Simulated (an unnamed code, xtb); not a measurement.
## B3H4+: which of two structures lies lower

Structure I: a singlet given by its coordinates. Structure II: `[BH+]BB`, a singlet. Both are isolated ions in the gas phase, relaxed with B3LYP-D4/def2-TZVP; the shapes shown needn't be the lowest conformers.

I (Å):

```xyz
7

B     0.6350    1.7423    0.8017
B     0.0344    0.3923    0.2968
B    -0.8552   -0.7709    0.5490
H     1.0593    2.7493    1.2225
H    -1.4844   -1.7553    0.5339
H    -0.8845    0.2036   -0.5564
H     0.5857   -0.7482    0.2397
```

Close contacts (Å): B1–B2 1.56, B2–B3 1.49, B1–H4 1.17, B2–H6 1.27, B2–H7 1.27, B3–H5 1.17, B3–H6 1.47, B3–H7 1.47.

II (Å):

```xyz
7

B     1.3072    0.7809    1.2803
B     0.2942   -0.1029    0.3545
B     0.0145    0.1947   -1.2287
H    -0.8811    0.9138   -1.5529
H    -0.3026   -1.0324    0.8113
H     0.6783   -0.3408   -2.0637
H     2.0500    1.4586    1.8866
```

Energies in hartree; the thermal terms are from B3LYP-D4/def2-TZVP harmonic frequencies (ideal gas, rigid rotor, one conformer each, 298.15 K, 1 atm) and include the zero-point energy:

```
                               I          II
E, CCSD(T)/def2-TZVPP  −76.332184  −76.312762
    zero-point energy    0.042885    0.041167
         H(298 K) − E    0.048415    0.047084
         G(298 K) − E    0.017893    0.015656
```

Work out ΔE, ΔE₀, ΔH and ΔG for I → II in kcal/mol (1 Eh = 627.51 kcal/mol) and the equilibrium ratio [II]/[I].

1. ΔE = −76.312762 − (−76.332184) = +0.019422 Eh = +12.19 kcal/mol.
2. ΔE₀ = ΔE + ΔZPE = +0.019422 + (−0.001718) Eh = +11.11 kcal/mol.
3. ΔH = ΔE + (−0.001331) Eh = +11.35 kcal/mol.
4. ΔG = ΔE + (−0.002237) Eh = +10.78 kcal/mol, so ΔS = (ΔH − ΔG)/T = +8.0 J/(mol K).
5. kT = 0.9442 mEh, so K = [II]/[I] = exp(−ΔG/kT) = exp(−18.20) ≈ 1.2 × 10^−8.

Structure I is favoured at this temperature. An error of 1 kcal/mol in ΔG would change K by a factor of 5.4. HF/STO-3G, HF/def2-TZVPP gave ΔE the other sign. Mirror images and further conformers aren't counted.

Other levels gave ΔE = +0.9 (GFN2-xTB); −34.7 (HF/STO-3G, GFN2-xTB geometries); +12.9 (r2SCAN-D4/def2-SVP, GFN2-xTB geometries); +9.7 (B3LYP-D4/def2-TZVP); −4.7 (HF/def2-TZVPP); +15.4 (MP2/def2-TZVPP) kcal/mol. The correlated steps freeze 3 core orbitals. Programs: unnamed code, xtb 6.7.1.

Wall times with 7 atoms in the input: unnamed code (10 runs), 0.06 to 37 s each. They ran on 2 threads of Arm Neoverse V1. The times give a sense of scale. The hosts were shared, and the unnamed code was a development build.
